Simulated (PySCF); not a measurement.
# FCI/STO-6G run of NF3 (nitrogen trifluoride)

What is the vertical ionisation energy of NF3 (nitrogen trifluoride) at FCI/STO-6G? Input form: a Python script.

The calculation is run with PySCF 2.14.0.

6 further runs of the same task are left out: 6 set aside as unsound or not needed.

## Step 1: Starting point

The species is NF3 (4 atoms), meant as a singlet with charge 0. SMILES: `FN(F)F`. Geometry: relaxed at GFN2-xTB.

Bond lengths: F1–N2 1.359 Å, N2–F3 1.359 Å, N2–F4 1.359 Å. Angles: F1–N2–F3 103.3°, F1–N2–F4 103.2°, F3–N2–F4 103.2°.

## Step 2: The energy at FCI/STO-6G

Contents of calc.py:

```python
from pyscf import gto, scf, mcscf
from pyscf import fci

molecule = gto.Mole()
molecule.atom = 'F 0.623050 -0.000560 1.070480; N 0.341300 -0.071640 -0.257040; F -0.635810 -1.014280 -0.318110; F -0.328540 1.086490 -0.495330'
molecule.basis = 'sto-6g'
molecule.verbose = 4
molecule.max_memory = 1860
molecule.build()

hf = scf.RHF(molecule)
hf.conv_tol = 1e-10
hf.kernel()
if not hf.converged:
    hf = hf.newton().run(hf.mo_coeff, hf.mo_occ)

cas = mcscf.CASCI(hf, hf.mo_coeff.shape[-1] - 4, (molecule.nelec[0] - 4, molecule.nelec[1] - 4))  # full CI above the frozen core
cas.fcisolver = fci.direct_spin0.FCI(molecule)  # even spin states alone
cas.kernel()
print('<S^2> = %.4f' % cas.fcisolver.spin_square(cas.ci, cas.ncas, cas.nelecas)[0])
e_tot = cas.e_tot
print(f'total energy: {e_tot:.8f} hartree')
```

Started as:

```bash
$ OMP_NUM_THREADS=1 python calc.py
```

What it wrote:

```text
PySCF version 2.14.0

[INPUT] num. atoms = 4
[INPUT] num. electrons = 34
[INPUT] charge = 0
[INPUT] spin (= nelec alpha-beta = 2S) = 0
[INPUT] symmetry False subgroup None
[INPUT] Mole.unit = angstrom
[INPUT] Symbol           X                Y                Z      unit          X                Y                Z       unit  Magmom
[INPUT]  1 F      0.623050000000  -0.000560000000   1.070480000000 AA    1.177393861910  -0.001058246630   2.022914021824 Bohr   0.0
[INPUT]  2 N      0.341300000000  -0.071640000000  -0.257040000000 AA    0.644963526314  -0.135379979564  -0.485735203058 Bohr   0.0
[INPUT]  3 F     -0.635810000000  -1.014280000000  -0.318110000000 AA   -1.201506767260  -1.916711413624  -0.601140777485 Bohr   0.0
[INPUT]  4 F     -0.328540000000   1.086490000000  -0.495330000000 AA   -0.620850620965   2.053168537079  -0.936038041281 Bohr   0.0

nuclear repulsion = 133.948493355367
number of shells = 12
number of NR pGTOs = 120
number of NR cGTOs = 20
basis = sto-6g
ecp = {}

******** <class 'pyscf.scf.hf.RHF'> ********
method = RHF
initial guess = minao
damping factor = 0
level_shift factor = 0
DIIS = <class 'pyscf.scf.diis.CDIIS'>
diis_start_cycle = 1
diis_space = 8
diis_damp = 0
SCF conv_tol = 1e-10
SCF conv_tol_grad = None
SCF max_cycles = 50
direct_scf = True
direct_scf_tol = 1e-13
Set gradient conv threshold to 1e-05
Initial guess from minao.
init E= -351.268225880068
  HOMO = -0.31467968359394  LUMO = 0.251317679824245  gap/eV = 15.40157
cycle= 1 E= -350.80720038559  delta_E= 0.461  |g|= 0.771  |ddm|= 2.76
  HOMO = -0.420370037344585  LUMO = 0.297601883359328  gap/eV = 19.53701
cycle= 2 E= -351.017538388782  delta_E= -0.21  |g|= 0.29  |ddm|= 1.33
  HOMO = -0.394133517701579  LUMO = 0.4373349146564  gap/eV = 22.62541
cycle= 3 E= -351.044911121436  delta_E= -0.0274  |g|= 0.0541  |ddm|= 0.324
  HOMO = -0.400030611766211  LUMO = 0.460815360258846  gap/eV = 23.42481
cycle= 4 E= -351.047690227999  delta_E= -0.00278  |g|= 0.00509  |ddm|= 0.213
  HOMO = -0.39767251974715  LUMO = 0.457884105480547  gap/eV = 23.28088
cycle= 5 E= -351.047708699768  delta_E= -1.85e-05  |g|= 0.002  |ddm|= 0.0121
  HOMO = -0.397949566967557  LUMO = 0.458094905674655  gap/eV = 23.29416
cycle= 6 E= -351.047712737881  delta_E= -4.04e-06  |g|= 0.000394  |ddm|= 0.00796
  HOMO = -0.397847202211209  LUMO = 0.458064933005721  gap/eV = 23.29056
cycle= 7 E= -351.047712891994  delta_E= -1.54e-07  |g|= 8.58e-05  |ddm|= 0.00145
  HOMO = -0.397852448003225  LUMO = 0.458095910092065  gap/eV = 23.29154
cycle= 8 E= -351.047712898238  delta_E= -6.24e-09  |g|= 1.06e-05  |ddm|= 0.00027
  HOMO = -0.397846931246667  LUMO = 0.458090949462251  gap/eV = 23.29126
cycle= 9 E= -351.047712898317  delta_E= -7.91e-11  |g|= 1.03e-06  |ddm|= 2.93e-05
  HOMO = -0.397847133965038  LUMO = 0.458091058195501  gap/eV = 23.29126
Extra cycle  E= -351.047712898317  delta_E= -3.41e-13  |g|= 3.36e-07  |ddm|= 1.92e-06
converged SCF energy = -351.047712898317

******** <class 'pyscf.mcscf.casci.CASCI'> ********
CAS (13e+13e, 16o), ncore = 4, nvir = 0
natorb = False
canonicalization = True
sorting_mo_energy = False
******** <class 'pyscf.fci.direct_spin0.FCISolver'> ********
max. cycles = 100
conv_tol = 1e-10
davidson only = False
linear dependence = 1e-14
level shift = 0.001
max iter space = 12
nroots = 1
pspace_size = 400
spin = None
Density matrix diagonal elements [1.99579393 1.99687253 1.99687283 1.98583764 1.97128467 1.97128079
 1.99234716 1.99453825 1.9945364  1.99545362 1.97401134 1.97400646
 1.96392261 0.06319098 0.06317583 0.06687496]
CASCI converged
CASCI E = -351.193381169732  E(CI) = -157.559196706838  S^2 = 0.0000000
<S^2> = 0.0000
total energy: -351.19338117 hartree
```

Run time: 5.7 s. Hardware: 1 thread of Intel Xeon Platinum 8375C at 2.90GHz (Ice Lake), shared host; peak memory 0.19 GiB.

## Step 3: The doublet cation

Contents of run.py:

```python
from pyscf import gto, mcscf

mol = gto.Mole()
mol.atom = '''
F      1.177394    -0.001058     2.022914
N      0.644964    -0.135380    -0.485735
F     -1.201507    -1.916711    -0.601141
F     -0.620851     2.053169    -0.936038
'''
mol.charge = 1
mol.basis = 'sto-6g'
mol.unit = 'bohr'
mol.verbose = 4
mol.max_memory = 1860
mol.spin = 1
mol.build()

myscf = mol.ROHF()
myscf.conv_tol = 1e-10
myscf.kernel()
if not myscf.converged:
    myscf = myscf.newton().run(myscf.mo_coeff, myscf.mo_occ)

cas = mcscf.CASCI(myscf, myscf.mo_coeff.shape[-1] - 4, (mol.nelec[0] - 4, mol.nelec[1] - 4))  # full CI above the frozen core
cas.fix_spin_(ss=0.75)
cas.kernel()
e_final = cas.e_tot
print('E(%s) = %.9f' % ('FCI', e_final))
```

Started as:

```bash
$ OMP_NUM_THREADS=1 python run.py
```

What it wrote:

```text
PySCF version 2.14.0

[INPUT] num. atoms = 4
[INPUT] num. electrons = 33
[INPUT] charge = 1
[INPUT] spin (= nelec alpha-beta = 2S) = 1
[INPUT] symmetry False subgroup None
[INPUT] Mole.unit = bohr
[INPUT] Symbol           X                Y                Z      unit          X                Y                Z       unit  Magmom
[INPUT]  1 F      0.623050073074  -0.000559869489   1.070479988451 AA    1.177394000000  -0.001058000000   2.022914000000 Bohr   0.0
[INPUT]  2 N      0.341300250664  -0.071640010814  -0.257039892546 AA    0.644964000000  -0.135380000000  -0.485735000000 Bohr   0.0
[INPUT]  3 F     -0.635810123161  -1.014279781120  -0.318110117750 AA   -1.201507000000  -1.916711000000  -0.601141000000 Bohr   0.0
[INPUT]  4 F     -0.328540200577   1.086490244967  -0.495329978155 AA   -0.620851000000   2.053169000000  -0.936038000000 Bohr   0.0

nuclear repulsion = 133.948482752969
number of shells = 12
number of NR pGTOs = 120
number of NR cGTOs = 20
basis = sto-6g
ecp = {}

******** <class 'pyscf.scf.rohf.ROHF'> ********
method = ROHF
initial guess = minao
damping factor = 0
level_shift factor = 0
DIIS = <class 'pyscf.scf.diis.CDIIS'>
diis_start_cycle = 1
diis_space = 8
diis_damp = 0
SCF conv_tol = 1e-10
SCF conv_tol_grad = None
SCF max_cycles = 50
direct_scf = True
direct_scf_tol = 1e-13
num. doubly occ = 16  num. singly occ = 1
Set gradient conv threshold to 1e-05
init E= -351.268224875606
  HOMO = -0.314679816328478  LUMO = 0.25131755165332  gap/eV = 15.40157
cycle= 1 E= -350.272916936774  delta_E= 0.995  |g|= 0.999  |ddm|= 1.98
  HOMO = -0.748183883844588  LUMO = -0.17316577361424  gap/eV = 15.64704
cycle= 2 E= -350.488012379808  delta_E= -0.215  |g|= 0.698  |ddm|= 1.47
  HOMO = -0.64611332423912  LUMO = -0.00664748132718299  gap/eV = 17.40075
cycle= 3 E= -350.663654641832  delta_E= -0.176  |g|= 0.0679  |ddm|= 0.586
  HOMO = -0.607519491740517  LUMO = 0.0193679593141265  gap/eV = 17.05848
cycle= 4 E= -350.672122743939  delta_E= -0.00847  |g|= 0.0459  |ddm|= 0.186
  HOMO = -0.625092703595426  LUMO = 0.0139085298457731  gap/eV = 17.38811
cycle= 5 E= -350.675026717102  delta_E= -0.0029  |g|= 0.0137  |ddm|= 0.13
  HOMO = -0.623073044196096  LUMO = 0.0161963330935761  gap/eV = 17.39541
cycle= 6 E= -350.675299961029  delta_E= -0.000273  |g|= 0.00257  |ddm|= 0.05
  HOMO = -0.624408278525718  LUMO = 0.0162027245390932  gap/eV = 17.43191
cycle= 7 E= -350.675306740135  delta_E= -6.78e-06  |g|= 0.000725  |ddm|= 0.00594
  HOMO = -0.624323483892485  LUMO = 0.0160765996969251  gap/eV = 17.42617
cycle= 8 E= -350.675307772377  delta_E= -1.03e-06  |g|= 0.000189  |ddm|= 0.00311
  HOMO = -0.624467802728031  LUMO = 0.0160655446798389  gap/eV = 17.42980
cycle= 9 E= -350.675307794087  delta_E= -2.17e-08  |g|= 2.32e-05  |ddm|= 0.000383
  HOMO = -0.624458781636926  LUMO = 0.0160658619214949  gap/eV = 17.42956
cycle= 10 E= -350.675307794483  delta_E= -3.97e-10  |g|= 5.26e-06  |ddm|= 4.06e-05
  HOMO = -0.624452124629135  LUMO = 0.0160656474003186  gap/eV = 17.42938
cycle= 11 E= -350.675307794537  delta_E= -5.41e-11  |g|= 1.03e-06  |ddm|= 1.84e-05
  HOMO = -0.624451713214367  LUMO = 0.016065688327968  gap/eV = 17.42937
Extra cycle  E= -350.675307794538  delta_E= -6.82e-13  |g|= 5.91e-07  |ddm|= 1.79e-06
converged SCF energy = -350.675307794538

******** <class 'pyscf.mcscf.casci.CASCI'> ********
CAS (13e+12e, 16o), ncore = 4, nvir = 0
natorb = False
canonicalization = True
sorting_mo_energy = False
******** <class 'pyscf.fci.addons.SpinPenaltyFCISolver'> ********
max. cycles = 200
conv_tol = 1e-08
davidson only = True
linear dependence = 1e-12
level shift = 0.001
max iter space = 12
nroots = 1
pspace_size = 400
spin = None
Density matrix diagonal elements [1.99549669 1.99622602 1.99622641 1.97868371 1.96292325 1.96291881
 1.93354402 1.96682101 1.96681908 1.99263954 1.95902952 1.95902352
 1.08164237 0.0804724  0.08045228 0.08708137]
CASCI converged
CASCI E = -350.877832958925  E(CI) = -157.242754759250  S^2 = 0.7500000
E(FCI) = -350.877832959
```

Run time: 31 s. Hardware: 1 thread of Intel Xeon Platinum 8375C at 2.90GHz (Ice Lake), shared host; peak memory 0.34 GiB.

## Step 4: Outcome

Level: FCI/STO-6G, 4 core orbitals frozen.

| quantity | value |
| --- | --- |
| singlet NF3: total energy | -351.19338 Eh |
| singlet NF3: dipole moment (Hartree–Fock density) | 0.40 D |
| singlet NF3: HOMO energy (Hartree–Fock orbitals) | -10.83 eV |
| singlet NF3: LUMO energy (Hartree–Fock orbitals) | 12.47 eV |
| singlet NF3: HOMO–LUMO gap (Hartree–Fock orbitals) | 23.29 eV |
| singlet NF3: correlation energy (4 core orbitals frozen) | -145.7 mEh |
| doublet cation: total energy | -350.87783 Eh |
| doublet cation: correlation energy (4 core orbitals frozen) | -202.5 mEh |
| vertical ionisation energy (to the doublet cation) | 8.587 eV |

The vertical ionisation energy comes to 8.59 eV (198 kcal/mol). In a minimal basis such a difference can be off by several eV, whatever the method. Mulliken charges (doublet cation) of the mean-field density run from +0.18 on F1 to +0.47 on N2.
